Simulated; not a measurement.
**Molecular dynamics of BFH3N**

Input:

```yaml
crystal:
  periodic: [false, false, false]
  atoms:
    - { symbol: B, position_ang: [-0.029076, -0.00785, 0.088429] }
    - { symbol: "N", position_ang: [-0.005702, -0.000705, 1.474698] }
    - { symbol: H, position_ang: [-0.832759, -0.100053, 2.025702] }
    - { symbol: H, position_ang: [0.84277, 0.104567, 1.996172] }
    - { symbol: F, position_ang: [1.157942, 0.134951, -0.591343] }
    - { symbol: H, position_ang: [-1.020574, -0.13091, -0.538659] }
basis:
  gaussian: { orbitals: "6-31G" }
hamiltonian:
  xc: { name: BHLYP }
  dispersion: d4
md:
  timestep: 0.25
  n_steps: 250
  ensemble: nvt_langevin
  temperature: 700.0
  initial_velocities: maxwell_boltzmann
  seed: 97044
  friction: 0.02
```

Run as:

```bash
$ dft run input.yaml --threads 1 --pin off --max-ram 2048MiB --backend cpu --events-out ev --progress --plain --runs-dir out
```

It starts from a relaxed structure.

Output, in part (one step line in 5, the closing report, with atoms numbered from 0):

```
md step     0: t =     0.00 fs  T =   583.3 K  F+E_penalty+E_count = -4931.32238853 eV  E_kin = 0.452410 eV  (20 SCF iters)
md step     5: t =     1.25 fs  T =   454.2 K  F+E_penalty+E_count = -4931.27622452 eV  E_kin = 0.352266 eV  (22 SCF iters)
md step    10: t =     2.50 fs  T =   375.4 K  F+E_penalty+E_count = -4931.19529929 eV  E_kin = 0.291167 eV  (23 SCF iters)
md step    15: t =     3.75 fs  T =   409.9 K  F+E_penalty+E_count = -4931.12081550 eV  E_kin = 0.317877 eV  (22 SCF iters)
md step    20: t =     5.00 fs  T =   244.4 K  F+E_penalty+E_count = -4931.04436169 eV  E_kin = 0.189532 eV  (23 SCF iters)
md step    25: t =     6.25 fs  T =   185.2 K  F+E_penalty+E_count = -4930.94901928 eV  E_kin = 0.143649 eV  (20 SCF iters)
md step    30: t =     7.50 fs  T =   152.6 K  F+E_penalty+E_count = -4930.90438396 eV  E_kin = 0.118365 eV  (20 SCF iters)
md step    35: t =     8.75 fs  T =   236.7 K  F+E_penalty+E_count = -4930.95806642 eV  E_kin = 0.183606 eV  (23 SCF iters)
md step    40: t =    10.00 fs  T =   295.9 K  F+E_penalty+E_count = -4931.01258835 eV  E_kin = 0.229517 eV  (23 SCF iters)
md step    45: t =    11.25 fs  T =   411.5 K  F+E_penalty+E_count = -4931.06137809 eV  E_kin = 0.319132 eV  (24 SCF iters)
md step    50: t =    12.50 fs  T =   493.2 K  F+E_penalty+E_count = -4931.13591243 eV  E_kin = 0.382500 eV  (24 SCF iters)
md step    55: t =    13.75 fs  T =   497.1 K  F+E_penalty+E_count = -4931.16496400 eV  E_kin = 0.385528 eV  (24 SCF iters)
md step    60: t =    15.00 fs  T =   570.6 K  F+E_penalty+E_count = -4931.15189324 eV  E_kin = 0.442556 eV  (23 SCF iters)
md step    65: t =    16.25 fs  T =   499.9 K  F+E_penalty+E_count = -4931.14277929 eV  E_kin = 0.387670 eV  (23 SCF iters)
md step    70: t =    17.50 fs  T =   540.4 K  F+E_penalty+E_count = -4931.10741999 eV  E_kin = 0.419130 eV  (23 SCF iters)
md step    75: t =    18.75 fs  T =   540.0 K  F+E_penalty+E_count = -4931.02804572 eV  E_kin = 0.418771 eV  (21 SCF iters)
md step    80: t =    20.00 fs  T =   407.4 K  F+E_penalty+E_count = -4930.91827631 eV  E_kin = 0.315949 eV  (23 SCF iters)
md step    85: t =    21.25 fs  T =   355.4 K  F+E_penalty+E_count = -4930.84977258 eV  E_kin = 0.275634 eV  (23 SCF iters)
md step    90: t =    22.50 fs  T =   425.4 K  F+E_penalty+E_count = -4930.87708067 eV  E_kin = 0.329947 eV  (23 SCF iters)
md step    95: t =    23.75 fs  T =   618.5 K  F+E_penalty+E_count = -4930.97565165 eV  E_kin = 0.479671 eV  (23 SCF iters)
md step   100: t =    25.00 fs  T =   656.1 K  F+E_penalty+E_count = -4931.11409185 eV  E_kin = 0.508860 eV  (23 SCF iters)
md step   105: t =    26.25 fs  T =   747.0 K  F+E_penalty+E_count = -4931.23878685 eV  E_kin = 0.579319 eV  (23 SCF iters)
md step   110: t =    27.50 fs  T =   887.8 K  F+E_penalty+E_count = -4931.26300130 eV  E_kin = 0.688519 eV  (23 SCF iters)
md step   115: t =    28.75 fs  T =   778.7 K  F+E_penalty+E_count = -4931.19753905 eV  E_kin = 0.603960 eV  (23 SCF iters)
md step   120: t =    30.00 fs  T =   568.1 K  F+E_penalty+E_count = -4931.09985825 eV  E_kin = 0.440566 eV  (24 SCF iters)
md step   125: t =    31.25 fs  T =   432.0 K  F+E_penalty+E_count = -4931.00403037 eV  E_kin = 0.335076 eV  (24 SCF iters)
md step   130: t =    32.50 fs  T =   330.0 K  F+E_penalty+E_count = -4930.94609116 eV  E_kin = 0.255945 eV  (20 SCF iters)
md step   135: t =    33.75 fs  T =   328.2 K  F+E_penalty+E_count = -4930.95821498 eV  E_kin = 0.254536 eV  (24 SCF iters)
md step   140: t =    35.00 fs  T =   403.0 K  F+E_penalty+E_count = -4930.98270470 eV  E_kin = 0.312551 eV  (23 SCF iters)
md step   145: t =    36.25 fs  T =   425.2 K  F+E_penalty+E_count = -4931.00237480 eV  E_kin = 0.329763 eV  (23 SCF iters)
md step   150: t =    37.50 fs  T =   517.4 K  F+E_penalty+E_count = -4931.05427957 eV  E_kin = 0.401284 eV  (23 SCF iters)
md step   155: t =    38.75 fs  T =   626.7 K  F+E_penalty+E_count = -4931.05086506 eV  E_kin = 0.486052 eV  (23 SCF iters)
md step   160: t =    40.00 fs  T =   584.9 K  F+E_penalty+E_count = -4930.99422033 eV  E_kin = 0.453607 eV  (23 SCF iters)
md step   165: t =    41.25 fs  T =   567.8 K  F+E_penalty+E_count = -4930.95592842 eV  E_kin = 0.440342 eV  (23 SCF iters)
md step   170: t =    42.50 fs  T =   553.1 K  F+E_penalty+E_count = -4930.94086311 eV  E_kin = 0.428973 eV  (23 SCF iters)
md step   175: t =    43.75 fs  T =   551.3 K  F+E_penalty+E_count = -4930.89291592 eV  E_kin = 0.427539 eV  (23 SCF iters)
md step   180: t =    45.00 fs  T =   559.6 K  F+E_penalty+E_count = -4930.82898328 eV  E_kin = 0.434006 eV  (23 SCF iters)
md step   185: t =    46.25 fs  T =   605.8 K  F+E_penalty+E_count = -4930.78776843 eV  E_kin = 0.469834 eV  (23 SCF iters)
md step   190: t =    47.50 fs  T =   466.0 K  F+E_penalty+E_count = -4930.75579675 eV  E_kin = 0.361407 eV  (23 SCF iters)
md step   195: t =    48.75 fs  T =   360.1 K  F+E_penalty+E_count = -4930.72903401 eV  E_kin = 0.279282 eV  (23 SCF iters)
md step   200: t =    50.00 fs  T =   448.7 K  F+E_penalty+E_count = -4930.75228778 eV  E_kin = 0.347969 eV  (23 SCF iters)
md step   205: t =    51.25 fs  T =   523.3 K  F+E_penalty+E_count = -4930.83402088 eV  E_kin = 0.405823 eV  (23 SCF iters)
md step   210: t =    52.50 fs  T =   615.4 K  F+E_penalty+E_count = -4930.93103102 eV  E_kin = 0.477244 eV  (23 SCF iters)
md step   215: t =    53.75 fs  T =   692.8 K  F+E_penalty+E_count = -4931.00586645 eV  E_kin = 0.537342 eV  (23 SCF iters)
md step   220: t =    55.00 fs  T =   883.4 K  F+E_penalty+E_count = -4931.07697771 eV  E_kin = 0.685106 eV  (23 SCF iters)
md step   225: t =    56.25 fs  T =   980.6 K  F+E_penalty+E_count = -4931.11362452 eV  E_kin = 0.760494 eV  (23 SCF iters)
md step   230: t =    57.50 fs  T =   945.3 K  F+E_penalty+E_count = -4931.10223220 eV  E_kin = 0.733110 eV  (23 SCF iters)
md step   235: t =    58.75 fs  T =   787.7 K  F+E_penalty+E_count = -4931.07604657 eV  E_kin = 0.610937 eV  (23 SCF iters)
md step   240: t =    60.00 fs  T =   798.0 K  F+E_penalty+E_count = -4931.08902268 eV  E_kin = 0.618891 eV  (23 SCF iters)
md step   245: t =    61.25 fs  T =   925.1 K  F+E_penalty+E_count = -4931.09449823 eV  E_kin = 0.717455 eV  (23 SCF iters)
md step   250: t =    62.50 fs  T =   844.6 K  F+E_penalty+E_count = -4931.01819130 eV  E_kin = 0.655025 eV  (21 SCF iters)
Total energy: -4931.01829828 eV, -181.2115800974 hartree
Atom 0 at    -0.235708    -0.106719     0.204907 Å, force    -0.403769    -0.022553     2.218205 eV/Å
Atom 1 at    -0.336244     0.029740     1.670206 Å, force     0.016919    -0.259678    -3.923875 eV/Å
Atom 2 at    -1.186557    -0.224907     2.073750 Å, force    -1.280508    -0.212987     0.624892 eV/Å
Atom 3 at     0.297819     0.430817     2.309004 Å, force     0.916804     0.115280     0.101390 eV/Å
Atom 4 at     0.983081    -0.001326    -0.399993 Å, force     0.186362     0.275224     0.038385 eV/Å
Atom 5 at    -1.167882    -0.351574    -0.546651 Å, force     0.564192     0.104713     0.941003 eV/Å
Dipole moment:    -0.318751     0.053068     0.463152 e Å
```

All steps were run. The mean temperature of the second half is 13 % below the set value. A run of 0.062 ps of so small a system gives no equilibrium averages. Limits of this set-up: no polarisation functions.

The same pairs are bonded in the first frame and the last. Pairs count as bonded within 1.25 times the sum of covalent radii (0.12 Å more for H–H).

Last frame:

```xyz
6
Properties=species:S:1:pos:R:3
B -0.236 -0.107 0.205
N -0.336 0.030 1.670
H -1.187 -0.225 2.074
H 0.298 0.431 2.309
F 0.983 -0.001 -0.400
H -1.168 -0.352 -0.547
```

The run took 3.2 min on 1 thread of Arm Neoverse V1 (shared host), peak memory 0.079 GiB.
